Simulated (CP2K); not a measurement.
# GFN2-xTB run of C2H7Al (AlH2Et), part 2 of 2

CP2K 2026.2.

## (3) The doublet anion

Contents of molecule.xyz:

```xyz
10

Al     0.756200     1.406100     0.588900
H      2.304710     1.485140     0.623190
H      0.060050     2.790960     0.544630
C     -0.242310    -0.324710     0.559440
C     -0.443160    -0.904980    -0.857560
H     -1.236960    -0.220570     1.025040
H      0.275930    -1.089370     1.163390
H     -0.982620    -1.852180    -0.824760
H     -1.009460    -0.212770    -1.480250
H      0.517610    -1.077610    -1.342020
```

Contents of job.inp:

```
&FORCE_EVAL
   METHOD QUICKSTEP
   &DFT
      CHARGE -1
      MULTIPLICITY 2
      UNRESTRICTED_KOHN_SHAM T
      &QS
         METHOD XTB
         EPS_DEFAULT 1.0E-10
         &XTB
            GFN_TYPE TBLITE
            &TBLITE
               METHOD GFN2
            &END TBLITE
            CHECK_ATOMIC_CHARGES F
         &END XTB
      &END QS
      &POISSON
         PERIODIC NONE
         POISSON_SOLVER ANALYTIC
      &END POISSON
      &SCF
         SCF_GUESS ATOMIC
         EPS_SCF 1.0E-06
         MAX_SCF 150
         ADDED_MOS 4
         &DIAGONALIZATION
            ALGORITHM STANDARD
         &END DIAGONALIZATION
         &MIXING
            METHOD DIRECT_P_MIXING
            ALPHA 0.4
         &END MIXING
         &SMEAR ON
            METHOD FERMI_DIRAC
            ELECTRONIC_TEMPERATURE [K] 300
         &END SMEAR
      &END SCF
      &PRINT
         &MOMENTS
            PERIODIC F
            REFERENCE COM
            MAX_MOMENT 1
         &END MOMENTS
         &MO ON
            ENERGIES T
            OCCUPATION_NUMBERS T
            NDIGITS 6
            &EACH
               QS_SCF 0
            &END EACH
            ADD_LAST NUMERIC
         &END MO
         &HIRSHFELD OFF
         &END HIRSHFELD
      &END PRINT
   &END DFT
   &SUBSYS
      &CELL
         ABC [angstrom] 19.5 20.6 18.6
         PERIODIC NONE
      &END CELL
      &TOPOLOGY
         COORD_FILE_NAME molecule.xyz
         COORD_FILE_FORMAT XYZ
         &CENTER_COORDINATES
         &END CENTER_COORDINATES
      &END TOPOLOGY
   &END SUBSYS
&END FORCE_EVAL

&GLOBAL
   PROJECT_NAME job
   RUN_TYPE ENERGY
   PRINT_LEVEL MEDIUM
&END GLOBAL
```

On the command line:

```
$ OMP_NUM_THREADS=1 cp2k.psmp job.inp > job.out
```

What it wrote:

```text
CP2K| version string:                                       CP2K version 2026.2
 CP2K| Input file name                                                   job.inp

 GLOBAL| Basis set file name                                           BASIS_SET
 GLOBAL| Potential file name                                           POTENTIAL
 GLOBAL| Coordinate file name                                       molecule.xyz
 GLOBAL| Method name                                                        CP2K
 GLOBAL| Project name                                                        job
 GLOBAL| Run type                                                         ENERGY
 GLOBAL| FFT library                                                       FFTW3
 GLOBAL| Diagonalization library                                       ScaLAPACK
 GLOBAL| Global print level                                               MEDIUM
 GLOBAL| Total number of message passing processes                             1
 GLOBAL| Number of threads for this process                                    1
 GLOBAL| CPU model name                                                  UNKNOWN

 CELL| Volume [angstrom^3]:                                          7471.620000
 CELL| Vector a [angstrom]:      19.500     0.000     0.000   |a| =    19.500000
 CELL| Vector b [angstrom]:       0.000    20.600     0.000   |b| =    20.600000
 CELL| Vector c [angstrom]:       0.000     0.000    18.600   |c| =    18.600000
 CELL| Angle (b,c), alpha [degree]:                                    90.000000
 CELL| Angle (a,c), beta  [degree]:                                    90.000000
 CELL| Angle (a,b), gamma [degree]:                                    90.000000
 CELL| Numerically orthorhombic:                                             YES
 CELL| Periodicity                                                          NONE

 GENERATE|  Preliminary Number of Bonds generated:                             0
 GENERATE|  Achieved consistency in connectivity generation.

                  #####   #####        #     #   #     #       #
                 #     # #     #      #    ##### #     #   # #####  ####
                 #     # #           #       #   ###   #       #   #    #
                 #     #  #####     #        #   #  #  #   #   #   ######
                 #   # #       #   #         #   #   # #   #   #   #
                 #    #  #     #  #          #   #  #  # # #   #    #   #
                  #### #  #####  #           #   ###   ##  #   #     ###

                                   GFN2-xTB
                                 Version 0.0

 xTB| Parameter file                                             xTB1_parameters
 xTB| Basis expansion STO-NG                                                   6
 xTB| Basis expansion STO-NG for Hydrogen                                      4
 xTB| Repulsive pair potential accuracy                               0.1000E-09
 xTB| Repulsive enhancement factor                                      0.000000
 xTB| Halogen interaction potential                                            T
 xTB| Halogen interaction potential cutoff radius                         20.000
 xTB| Nonbonded interactions                                                   F
 xTB| vdW potential type:                                              DFTD3(BJ)
 xTB| D3 Dispersion: Parameter                                         dftd3.dat
 xTB| Huckel constants ks kp kd                        1.850     2.250     2.000
 xTB| Huckel constants ksp k2sh                                  2.080     2.850
 xTB| Mataga-Nishimoto exponent                                            2.000
 xTB| Repulsion potential exponent                                         1.500
 xTB| Coordination number scaling kcn(s) kcn(p) kc     0.006    -0.003    -0.005
 xTB| Electronegativity scaling                                           -0.007
 xTB| Halogen potential scaling kxr kx2                          1.300     0.440
 xTB| SCC mixer:                                                       AUTO
 xTB| tblite accuracy:                                                 1.000E+00
 xTB| tblite SCC mixer damping:                                            0.400
 xTB| tblite SCC mixer iterations:                                           250
 xTB| tblite SCC mixer memory:                                               250
 xTB| tblite SCC mixer solver:                                         GVD
 xTB| tblite SCC mixer omega0:                                         1.000E-02
 xTB| tblite SCC mixer min weight:                                     1.000E+00
 xTB| tblite SCC mixer max weight:                                     1.000E+05
 xTB| tblite SCC mixer weight factor:                                  1.000E-02

 ATOMIC KIND INFORMATION

  1. Atomic kind: Al                                    Number of atoms:       1

     Orbital Basis Set                                                 Al_STO-4G

       Number of orbital shell sets:                                           3
       Number of orbital shells:                                               3
       Number of primitive Cartesian functions:                               11
       Number of Cartesian basis functions:                                   10
       Number of spherical basis functions:                                    9
       Norm type:                                                              3

     AE Potential information for                                      Aluminium
       Gaussian exponent of the core charge distribution:               1.436369
       Electronic configuration (s p d ...):                       2   1   0   0

[... 109 lines left out ...]
  Step     Update method      Time    Convergence         Total energy    Change
[... 42 lines left out ...]
  *** SCF run converged in    40 steps ***

  Core Hamiltonian energy:                                     -9.14162058325653
  Repulsive potential energy:                                   0.11508600273658
  Electrostatic energy:                                         0.06666204797742
  Self-consistent dispersion energy:                           -0.00407171663687
  Non-self consistent dispersion energy:                        0.00000281254233
  Correction for halogen bonding:                               0.00000000000000
  Electronic entropic energy:                                  -0.00000000111867
  Fermi energy:                                                -0.12489308207995

  Total energy:                                                -8.97450640592995
  Total energy (extrapolated to T->0):                         -8.97450640537061

 MULLIKEN POPULATION ANALYSIS

 # Atom  Element  Kind  Atomic population (alpha,beta)   Net charge  Spin moment
      1   Al         1           2.547084     1.344411    -0.891494     1.202673
      2   H          2           0.468991     0.541884    -0.010875    -0.072893
      3   H          2           0.469352     0.542380    -0.011731    -0.073028
[... 6 lines of this table left out ...]
      5   C          3           2.044077     2.022362    -0.066439     0.021715
 # Total charge and spin        10.000000     9.000000    -1.000000

 TB_DIPOLE| Dipole type                                             non-periodic
 TB_DIPOLE| Ref. Point [Bohr]      17.80976363      19.32550290      18.26493741
 TB_DIPOLE| Moment [a.u.]          -0.80160556      -1.48192740      -0.54398353
 TB_DIPOLE| Moment [Debye]         -2.03747792      -3.76668337      -1.38266808
 TB_DIPOLE| Derivative [a.u.]       0.00000000       0.00000000       0.00000000

 MO| ALPHA EIGENVALUES AND OCCUPATION NUMBERS
 MO|
 MO|  Index      Eigenvalue [a.u.]        Eigenvalue [eV]             Occupation
 MO|      1              -0.436358             -11.873909               1.000000
 MO|      2              -0.385766             -10.497227               1.000000
 MO|      3              -0.329110              -8.955536               1.000000
[... 20 lines of this table left out ...]
 MO|     24               1.327366              36.119470               0.000000
 MO| Sum:                                                              10.000000
 MO| E(Fermi):           -0.124893 a.u.         -3.398514 eV

 MO| BETA EIGENVALUES AND OCCUPATION NUMBERS
 MO|
 MO|  Index      Eigenvalue [a.u.]        Eigenvalue [eV]             Occupation
 MO|      1              -0.436449             -11.876389               1.000000
 MO|      2              -0.385811             -10.498458               1.000000
 MO|      3              -0.329082              -8.954784               1.000000
[... 9 lines of this table left out ...]
 MO|     13               0.133424               3.630646               0.000000
 MO| Sum:                                                               9.000000
 MO| E(Fermi):           -0.124893 a.u.         -3.398514 eV

 ENERGY| Total FORCE_EVAL ( QS ) energy [hartree]             -8.974506405929947

 MEMORY| Estimated peak process memory [MiB]                                 140

 -------------------------------------------------------------------------------
 ----                             MULTIGRID INFO                            ----
 -------------------------------------------------------------------------------
 total grid count     :           506              cutoff [a.u.]            1.00

 -------------------------------------------------------------------------------
 -                                                                             -
 -                                T I M I N G                                  -
 -                                                                             -
 -------------------------------------------------------------------------------
 SUBROUTINE                       CALLS  ASD         SELF TIME        TOTAL TIME
                                MAXIMUM       AVERAGE  MAXIMUM  AVERAGE  MAXIMUM
 CP2K                                 1  1.0    0.003    0.003    0.136    0.136
 qs_energies                          1  2.0    0.000    0.000    0.128    0.128
 scf_env_do_scf                       1  3.0    0.000    0.000    0.124    0.124
 scf_env_do_scf_inner_loop           40  4.0    0.013    0.013    0.124    0.124
 qs_scf_new_mos                      40  5.0    0.000    0.000    0.083    0.083
 calculate_dm_sparse                 82  6.0    0.000    0.000    0.047    0.047
 cp_dbcsr_plus_fm_fm_t               82  7.0    0.001    0.001    0.046    0.046
 dbcsr_multiply_generic              82  8.0    0.002    0.002    0.035    0.035
 qs_ks_update_qs_env                 40  5.0    0.000    0.000    0.022    0.022
 rebuild_ks_matrix                   40  6.0    0.000    0.000    0.020    0.020
 build_tblite_ks_matrix              40  7.0    0.018    0.018    0.020    0.020
 copy_dbcsr_to_fm                   160  6.5    0.001    0.001    0.019    0.019
 make_m2s                           164  9.0    0.001    0.001    0.018    0.018
 qs_diis_b_step                      39  6.0    0.001    0.001    0.016    0.016
 dbcsr_complete_redistribute        323  8.2    0.009    0.009    0.016    0.016
 -------------------------------------------------------------------------------

 -------------------------------------------------------------------------------
```

It took 0.38 s on 1 thread of Arm Neoverse V1, shared host.

## (4) Summary of results

What follows sums up all 2 parts.

Level: GFN2-xTB.

| quantity | value |
| --- | --- |
| singlet C2H7Al: total energy | -8.89156 Eh |
| singlet C2H7Al: dipole moment (from atomic charges alone) | 1.15 D |
| singlet C2H7Al: HOMO energy | -10.30 eV |
| singlet C2H7Al: LUMO energy | -5.78 eV |
| singlet C2H7Al: HOMO–LUMO gap | 4.52 eV |
| doublet anion: total energy | -8.97451 Eh |
| doublet anion: HOMO energy (highest over α and β) | -3.84 eV |
| doublet anion: LUMO energy (lowest over α and β) | -2.95 eV |
| vertical electron affinity (to the doublet anion) | 2.257 eV |

At fixed nuclei the extra electron is bound by 2.26 eV (218 kJ/mol). A minimal valence basis can't be trusted even for the sign of an electron affinity. xTB total energies overstate such differences by several eV unless an empirical shift is taken off; none is applied here. The dipole (singlet C2H7Al) comes from point charges on the atoms alone, without atomic dipoles, so it is partial.
